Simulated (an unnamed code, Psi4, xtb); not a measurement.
## C3H4F2: which of these isomers lies lowest?

3 of its isomers, all singlets with charge 0: A = `C=CC(F)F`; B = `FC1(F)CC1`; C = `C/C(F)=C/F`.

Shapes, held fixed at every level: PBE0-D4/def2-TZVP. Flexible molecules stand in one conformer, not always the lowest. Programs: unnamed code, xtb 6.7.1.

Electronic energies in kJ/mol, without zero-point or thermal terms.

Task: From chemical knowledge, estimate the order of stability.

Result: A < C < B in rising energy, over a span of 44 kJ/mol, by CCSD(T)/CBS estimate. All levels agree on that. The B − A difference spans +22.0 to +46.1 kJ/mol over the levels. The CBS estimate extrapolates MP2 from def2-TZVPP and def2-QZVPP and adds CCSD(T) − MP2 in the triple-zeta set, cores frozen.

```tsv
level	kind	B − A	C − A
GFN0-xTB	semi-empirical	+46.1	+38.2
r2SCAN-D4/def2-TZVPP	meta-GGA	+29.4	+18.5
PBE0-D4/def2-TZVPP	global hybrid	+22.0	+17.4
wB97M-V/def2-TZVPP	range-separated hybrid	+32.6	+24.0
wB97X-V/def2-TZVPP	range-separated hybrid	+25.3	+23.4
MP2/def2-TZVPP	perturbation theory	+34.1	+28.5
CCSD/def2-TZVPP	coupled cluster or CI	+41.9	+29.5
CCSD(T)/CBS estimate	coupled cluster or CI	+44.1	+27.5
```
